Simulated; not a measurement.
The input, for the program:

```yaml
crystal:
  periodic: [false, false, false]
  atoms:
    - {symbol: B, position_ang: [0.000000, 0.000000, 0.000000]}
    - {symbol: H, position_ang: [0.000000, 0.000000, 1.194000]}
basis:
  gaussian: {orbitals: cc-pVQZ}
magnetization: {spin_polarized: true, initial_magnetization: 2}
hamiltonian: {xc: {name: B2PLYP}}
correlation: {electrons: outside_noble_gas}
```

```sh
$ dft run in.yaml --threads 1 --pin off --events-out ev --progress --plain --max-ram 2393MiB
```

Roughly how long does this take on 1 thread of Intel Xeon Platinum 8259CL, shared host, and how much host memory?

1.1 s wall and 0.19 GiB.

```
506 factors; integrals over basis functions are off by at most 8.9e-4 eV
mean field evaluation 1: about -685.5528 eV, gradient 5.8e0 eV
mean field evaluation 2: about -685.5527 eV, gradient 5.8e0 eV
mean field evaluation 4: about -685.9417 eV, gradient 6.4e-1 eV
mean field evaluation 8: about -685.9526 eV, gradient 1.1e-2 eV
mean field evaluation 16: about -685.9526 eV, gradient 8.2e-6 eV
mean field -685.95255524 eV, -25.2082914497 hartree, gradient 8.2e-6 eV, S^2 2.001937; 0 other end points of the search recorded, 0 dependent functions left out
1 core orbitals not correlated: weight in the atoms' cores, before any rotation towards them, 1.000 or more for the frozen orbitals, at most 0.000 for the correlated occupied ones
reference -685.95266585 eV, -25.2082955145 hartree; 3, 1 occupied and 81, 83 virtual orbitals, 506 factors
second order -1.82317766 eV of doubles, -0.00000000 eV of singles
Total energy: -686.44492382 eV, -25.2263856611 hartree
```
